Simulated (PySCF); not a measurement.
Spectrum to structure. Method: TDDFT B3LYP/def2-SVPD, vertical, gas phase, core orbitals frozen in the response (PySCF 2.14.0, density-fitted response routines). Geometries: GFN2-xTB, one conformer each.

```json
{"state": "S1", "ν̃ (cm⁻¹)": "51540", "f": "0.0095", "main configurations (H = HOMO, L = LUMO)": "H→L (98%)"}
{"state": "S2", "ν̃ (cm⁻¹)": "60490", "f": "0.031", "main configurations (H = HOMO, L = LUMO)": "H→L+1 (89%), H→L+2 (9%)"}
{"state": "S3", "ν̃ (cm⁻¹)": "62270", "f": "0.0043", "main configurations (H = HOMO, L = LUMO)": "H→L+2 (85%)"}
{"state": "S4", "ν̃ (cm⁻¹)": "66250", "f": "0.055", "main configurations (H = HOMO, L = LUMO)": "H→L+3 (94%)"}
{"state": "S5", "ν̃ (cm⁻¹)": "70530", "f": "0.0038", "main configurations (H = HOMO, L = LUMO)": "H→L+4 (91%)"}
{"state": "S6", "ν̃ (cm⁻¹)": "72640", "f": "0.0035", "main configurations (H = HOMO, L = LUMO)": "H→L+5 (85%)"}
{"state": "S7", "ν̃ (cm⁻¹)": "73210", "f": "0.0066", "main configurations (H = HOMO, L = LUMO)": "H→L+6 (88%)"}
{"state": "S8", "ν̃ (cm⁻¹)": "76620", "f": "0.0032", "main configurations (H = HOMO, L = LUMO)": "H→L+7 (94%)"}
```

Orbital energies (eV): HOMO-3 -11.51, HOMO-2 -11.43, HOMO-1 -10.63, HOMO -7.42, LUMO 0.15, LUMO+1 1.02, LUMO+2 1.36.

Question: Which structure fits?
A. `N#CC1CC1`
B. `c1cc[nH]c1`
C. `C(=N\C)/C#C`
D. `C(N)C(F)(F)F`

Answer: D. Its S1 lies at 6.39 eV; the nearest of the others has S1 at 7.09 eV. S1 is HOMO→LUMO (98%). Löwdin shares by element: HOMO nitrogen 66%, carbon 12% or more, hydrogen 12% or more; LUMO hydrogen 29% or more, carbon 23% or more, nitrogen 13% (atoms not listed hold the other 35%). At the same level the other candidates give, for their lowest levels:
- `C#C/C=N/C`: 4.35 eV (f 0.001); 5.14 eV (f 0.000); 5.65 eV (f 0.279); 6.52 eV (f 0.000); 6.79 eV (f 0.015); T1 3.62 eV; HOMO -7.33, LUMO -1.54 eV
- `N#CC1CC1`: 7.09 eV (f 0.002); 7.59 eV (f 0.024); 7.87 eV (f 0.005); 8.04 eV (f 0.006); 8.30 eV (f 0.083); T1 6.25 eV; HOMO -8.40, LUMO 0.04 eV
- `c1cc[nH]c1`: 5.46 eV (f 0.000); 6.36 eV (f 0.003); 6.47 eV (f 0.000); 6.50 eV (f 0.035); 6.53 eV (f 0.167); T1 4.45 eV; HOMO -5.94, LUMO 0.51 eV

Conformer computed: `[NH2:1][CH2:2][C:3]([F:4])([F:5])[F:6]`: N1–C2–C3–F4 60°, H–N1–C2–C3 178°, H–N1–C2–C3 -61°.
Triplets come from the Tamm–Dancoff approximation.

Cost: 4 timed runs behind this (TDDFT B3LYP/def2-SVPD; inputs of 10 atoms) took 7.7 to 14 s of wall time each, on one thread (processor not recorded).
